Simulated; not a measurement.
Relaxing Hf3B2

Level of theory: DFT PBE, scalar-relativistic, plane waves, PAW. Cutoff 420 eV, Γ-centred k mesh, Gaussian smearing, no spin polarisation in the final step.

Hf3B2 was placed on the sites of a reported La2O3 cell (P321, No. 150), with B in place of La, Hf in place of O, at a guessed volume.

```
CELL_PARAMETERS angstrom
3.68369 0.00000 0.00000
-1.84184 3.19017 0.00000
0.00000 0.00000 5.73643
ATOMIC_POSITIONS crystal
Hf 0.25000 0.25000 0.00000
Hf 0.75000 0.00000 0.00000
Hf 0.00000 0.75000 0.00000
B 0.33333 0.66667 0.25000
B 0.66667 0.33333 0.75000
```

Cell and atoms relax at zero pressure; the relaxation can't lower the symmetry of the start. After a coarse first stage the cell is made exact in the group found at 0.06 Å.

Energies over the elements count from the elements' standard structures at the same level, with no empirical corrections.

Question: Which crystal results?

Answer: It ends in P-62m (No. 189). Conventional cell: a = 5.810 Å, c = 2.915 Å. Hf is coordinated by 4 B at 2.42 Å; around B lie 6 Hf at 2.42 Å.

```
Hf B
1.0
     5.81016    0.00000    0.00000
    -2.90508    5.03175    0.00000
     0.00000    0.00000    2.91531
Hf B
3 2
Cartesian
  0.9725 1.6844 1.4577
  3.8652 0.0000 1.4577
  -1.9326 3.3474 1.4577
  0.0000 3.3545 0.0000
  2.9051 1.6772 0.0000
```

Question: What are its volume, energy, density and gap?

Answer: The volume per atom is 17.05 Å³, the density is 10.85 g/cm³ and the energy over the elements is 0.14 eV/atom. The gap on the 9×9×12 mesh is 0 eV (a metal).

The final run used a 9×9×12 mesh on its 5-atom cell and 0.10 eV smearing. The k mesh leaves about 4 meV/atom of noise in metals. Spin–orbit coupling is left out. A structure relaxed within its symmetry needn't be a true minimum.

Run times: 6 timed runs behind this (inputs of 2 to 12 atoms) took 0.82 s to 9.7 min of wall time each (median 43 s), on 1 to 8 threads (processor not recorded). For example: PBE single point, 35 s on one thread; PBE cell relaxation (3 runs), 50 s to 9.7 min each on one thread. Launch command of the longest: `dft run input.yaml --threads 1 --pin off --max-ram 2560MiB --backend cpu --events-out ev --progress --plain --runs-dir out`. The times give a sense of scale, and aren't a controlled comparison. The program was a development build.
